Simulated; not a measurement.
A run for the program: U-r2SCAN/aug-cc-pVTZ on LiF, a point of a bond scan (R = 1.718 Å).

Input:
```yaml
crystal:
  periodic: [false, false, false]
  atoms:
    - {symbol: Li, position_ang: [-0.00000000, -0.00000000, -1.17123669]}
    - {symbol: F, position_ang: [0.00000000, 0.00000000, 0.54657712]}
basis:
  gaussian:
    orbitals: aug-cc-pVTZ
hamiltonian:
  xc: {name: r2SCAN}
magnetization: {spin_polarized: true, initial_magnetization: 0}
```

It printed:

```
Functional definition: r2SCAN
[...]
integrals: 0.01 GiB planned
360 factors; their error is unknown
mean field: 0.25 GiB planned
mean field evaluation 1: about -2918.6236 eV, gradient 3.7e1 eV
mean field evaluation 2: about -2700.9551 eV, gradient 1.7e2 eV
mean field evaluation 4: about -2922.8113 eV, gradient 4.8e0 eV
mean field evaluation 8: about -2922.8499 eV, gradient 1.5e-1 eV
mean field evaluation 16: about -2922.8500 eV, gradient 7.3e-6 eV
mean field -2922.84997137 eV, -107.4127552689 hartree, gradient 7.3e-6 eV, S^2 0.000000; 0 other end points of the search recorded, 0 dependent functions left out
reference -2922.84999026 eV, -107.4127559630 hartree; 6, 6 occupied and 86, 86 virtual orbitals, 360 factors
Total energy: -2922.84999026 eV, -107.4127559630 hartree
```

Self-consistency was reached.

Cost: around 3 core-seconds (rough).
